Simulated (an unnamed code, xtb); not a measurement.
Relative energy of two isomers of C3H8N2

We compare X, `[H]/N=C\[C@H](C)N`, a singlet, with Y, `C=NCCN`, a singlet. Both are isolated molecules in the gas phase, relaxed with r2SCAN-D4/def2-SVP; each stands in its lowest conformer found.

X (Å):

```yaml
atoms:
  - { symbol: C, position_ang: [-1.1828, 0.2499, -0.7983] }
  - { symbol: C, position_ang: [-0.1696, 0.1647, 0.3490] }
  - { symbol: C, position_ang: [-0.4740, 1.2109, 1.4130] }
  - { symbol: N, position_ang: [-0.0549, -1.1446, 0.9759] }
  - { symbol: N, position_ang: [-0.4450, 1.0327, 2.6684] }
  - { symbol: H, position_ang: [-0.9282, -0.4601, -1.6011] }
  - { symbol: H, position_ang: [-1.2148, 1.2607, -1.2373] }
  - { symbol: H, position_ang: [-2.1975, 0.0103, -0.4369] }
  - { symbol: H, position_ang: [0.8291, 0.4238, -0.0571] }
  - { symbol: H, position_ang: [-0.9873, -1.5254, 1.1502] }
  - { symbol: H, position_ang: [0.4120, -1.8020, 0.3537] }
  - { symbol: H, position_ang: [-0.7407, 2.2133, 1.0245] }
  - { symbol: H, position_ang: [-0.1598, 0.0504, 2.8282] }
```

Y (Å):

```xyz
13

C    -2.7606   -2.4685   -0.4287
C    -0.5043   -2.2936   -1.0045
C     0.2817   -0.9742   -1.0907
N    -1.5893   -2.1568   -0.0607
N     0.8375   -0.4993    0.1614
H    -3.6010   -2.3512    0.2729
H    -2.9989   -2.8651   -1.4400
H     0.1771   -3.0762   -0.6183
H    -0.8473   -2.6146   -2.0141
H    -0.3920   -0.1977   -1.4971
H     1.0928   -1.0968   -1.8295
H     0.0891   -0.4928    0.8570
H     1.5190   -1.1761    0.5089
```

Question: Estimate which is lower in electronic energy at CCSD(T)/def2-SVP + ΔMP2/def2-TZVPP, and by roughly how much.

Answer: The CCSD(T)/def2-SVP + ΔMP2/def2-TZVPP calculation puts structure X lower, by 39.2 kJ/mol.

Level by level:

```csv
level,geometry,E(Y) − E(X) (kJ/mol),departure from the last row (kJ/mol),"job, with rough time for the two"
GFN2-xTB,GFN2-xTB,+4.1,−35.0,optimisation
HF/STO-3G,GFN2-xTB,+18.6,−20.6,"single point, 0.32 s"
r2SCAN-D4/def2-SVP//GFN2-xTB,GFN2-xTB,+38.1,−1.1,"single point, 4.5 s"
r2SCAN-D4/def2-SVP,r2SCAN-D4/def2-SVP,+39.3,+0.2,"optimisation, 59 s"
HF/def2-SVP,r2SCAN-D4/def2-SVP,+32.8,−6.3,part of the CCSD(T) run
MP2/def2-SVP,r2SCAN-D4/def2-SVP,+39.8,+0.7,part of the CCSD(T) run
CCSD(T)/def2-SVP,r2SCAN-D4/def2-SVP,+37.5,−1.7,single point
CCSD(T)/def2-SVP + ΔMP2/def2-TZVPP,r2SCAN-D4/def2-SVP,+39.2,,"single point, 41 s"
```

As drawn, Y has 1 C–N, 1 C–H in place of 1 N–H, 1 C–C.

None of the levels shown reverses the order. The largest departure from CCSD(T)/def2-SVP + ΔMP2/def2-TZVPP is that of GFN2-xTB, 35.0 kJ/mol. The last row adds to CCSD(T) the change of the MP2 difference between the two basis sets, here +1.7 kJ/mol.

With harmonic frequencies from r2SCAN-D4/def2-SVP (ideal gas, rigid rotor, one conformer each, 298.15 K, 1 atm): the zero-point term adds −0.3 kJ/mol; ΔH is +38.7 and ΔG +37.9 kJ/mol.

The correlated steps freeze 5 core orbitals. Codes used: unnamed code, xtb 6.7.1; the last row on 2 threads of Arm Neoverse V1 on a shared host.
